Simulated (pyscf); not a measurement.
`[SiH3][Te][SiH3]` + `[Cl][Al]([Cl])[Cl]` -> `[SiH3][Cl]` + `[SiH3][Te][Al]([Cl])[Cl]`, a four-centre exchange (singlet surface; Si–Te, Al–Cl broken, Cl–Si, Al–Te formed). Single points on ωB97X-D3(BJ)/def2-SVP structures (PySCF, gas phase). Energies in kcal/mol from the separated reactants.

Small-basis levels: PySCF, no dispersion term, spherical d functions. AM1 to PM7: differences of heats of formation from MOPAC, which are fitted to 298 K values and so differ in kind from electronic energies by zero-point and thermal terms. GFN2-xTB: tblite. Cost: rough CPU time at the saddle relative to B3LYP/6-31G*+LANL2DZ, from one job on a shared machine.

```tsv
level	barrier	reaction energy	cost
SVWN5/6-31G*+LANL2DZ	-5.4	-0.6	1
PBE/6-31G*+LANL2DZ	6.4	0.0	2
B3LYP/LANL2DZ	16.1	+2.3	0.4
B3LYP/6-311+G**+LANL2DZ	16.0	+1.1	2
B3LYP/def2-SVP	11.5	+2.0	2
GFN2-xTB	-9.5	-7.5	–
AM1	-30.8	-15.4	–
PM3	-1.5	+20.0	–
PM6	31.4	+66.7	–
ωB97M-D3(BJ)/def2-TZVP	5.4	+0.4	–
```

Against the last row the barrier runs from -36.2 (AM1) to +26.0 kcal/mol (PM6). At SVWN5/6-31G*+LANL2DZ, GFN2-xTB, AM1, PM3, PM6 this geometry lies under one side, so the entry may be no barrier of that level: it is a single point on another level's saddle. ωB97M-D3(BJ)/def2-TZVP has limits of its own. On the reactant side the descent ends in an adduct with a Al–Te contact, 29.0 kcal/mol under the separated species and 25.4 kcal/mol under the saddle at ωB97X-D3(BJ)/def2-TZVP. On the product side the descent ends in an adduct with a Al–Cl contact, 14.6 kcal/mol under the separated species and 11.3 kcal/mol under the saddle at ωB97X-D3(BJ)/def2-TZVP. What is counted as formed (Al–Te) is already present as a longer contact in the reactant adduct; forming that adduct is a step of its own. What is counted as broken (Al–Cl) persists as a longer contact in the product adduct; parting that adduct is a step of its own. At ωB97X-D3(BJ)/def2-TZVP the barrier from the zero used here is -3.6 kcal/mol, against 5.4 at ωB97M-D3(BJ) in the same basis. These two related levels disagree even on the sign, unusually far apart for such a pair, so the last row is no firm reference for the barrier and the differences from it are not errors. This is the saddle that the search found; another between the same sides may lie lower. In the def2 sets elements past Kr carry core potentials, without spin-orbit coupling.
